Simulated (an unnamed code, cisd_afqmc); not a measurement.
Species: C₂F₃N, charge 0, singlet. C2F3N (SMILES FC(F)(F)C#N).
B3LYP-D3(BJ)/def2-TZVP minimum from the unnamed code:
```
C
F 1 1.3355
F 1 1.3355 2 108.66
F 1 1.3355 2 108.66 3 118.06
C 1 1.4814 2 110.27 4 120.97
N 5 1.1466 2 147.20 1 -180.00
```
Charge 0, spin multiplicity 1.

Atomisation energy term by term, kcal/mol (programs: unnamed code, cisd_afqmc). Radicals and triplets start from unrestricted determinants; spin-orbit coupling is neglected. Cores are frozen in correlated methods. Rows without X2C or -DK are non-relativistic. The Monte Carlo rows (phaseless AFQMC, CISD trial, step 0.005/hartree) carry one-sigma bars that omit the constraint's bias. Outlying blocks are dropped, and bars are widened where a walk drifts. Over all cases where full CI ran beside it in this data, AFQMC minus full CI had a median of +0.1 mEh and passed +0.4 mEh in a tenth of the cases. CBS(X,Y): correlation extrapolated as X^-3, Hartree-Fock from the larger set. A bracket is a step between two methods taken in the basis named. 'core' is core correlation in cc-pwCVTZ, 'X2C' scalar relativity in cc-pVTZ-DK, both at CCSD(T).

```json
[
 {"term": "Hartree-Fock", "basis": "cc-pVQZ", "kcal/mol": "401.55"},
 {"term": "CCSD correlation", "basis": "CBS(cc-pVTZ,cc-pVQZ)", "kcal/mol": "215.94"},
 {"term": "(T)", "basis": "CBS(cc-pVTZ,cc-pVQZ)", "kcal/mol": "21.53"},
 {"term": "CCSDT(Q) - CCSD(T)", "basis": "cc-pVDZ", "kcal/mol": "1.39"},
 {"term": "core correlation", "basis": "cc-pwCVTZ", "kcal/mol": "2.83"},
 {"term": "scalar relativity", "basis": "X2C, cc-pVTZ-DK", "kcal/mol": "-0.87"},
 {"term": "minus zero-point energy", "basis": "B3LYP-D3(BJ)/def2-TZVP, harmonic", "kcal/mol": "-14.12"},
 {"term": "sum: D0", "basis": "", "kcal/mol": "628.2"}
]
```

The step beyond CCSD(T) by other levels: AFQMC/CISD in cc-pVTZ 0.76 ± 0.27 kcal/mol.
